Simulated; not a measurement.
A run for the program: R-CAM-B3LYP/def2-TZVPPD on NH3 (SMILES N). Files ending in .json are basis or fitting sets from the Basis Set Exchange.

Input:
```yaml
crystal:
  periodic: [false, false, false]
  atoms:
    - {symbol: N, position_ang: [-0.08030723, -0.08380489, 0.51713559]}
    - {symbol: H, position_ang: [0.15046936, -0.96815748, 0.07880177]}
    - {symbol: H, position_ang: [-1.00252691, 0.20491527, 0.21117785]}
    - {symbol: H, position_ang: [0.59612786, 0.61363946, 0.22823427]}
basis:
  gaussian:
    orbitals: def2-TZVPPD.json
hamiltonian:
  xc: {name: CAM-B3LYP}
scf: {lower_state_search: off}
```

The head of its log:

```
WARN dft: RAYON_NUM_THREADS=2 ignored (pool sized by the plan → 2); use --threads N
Functional definition: CAM-B3LYP
these checks for a lower state are left out or cut short: stability, starts, cluster_reference, orbital_swaps, neighbouring_geometries, increment
integrals: 0.01 GiB planned
356 factors; their error is unknown
integrals: 0.04 GiB planned
125 factors; integrals over basis functions are off by at most 6.8e-6 eV
mean field: 0.17 GiB planned
mean field evaluation 1: about -1534.3725 eV, gradient 5.1e1 eV
mean field evaluation 2: about -1532.4273 eV, gradient 5.8e1 eV
```

Predict the final total energy.

-56.5591 hartree.
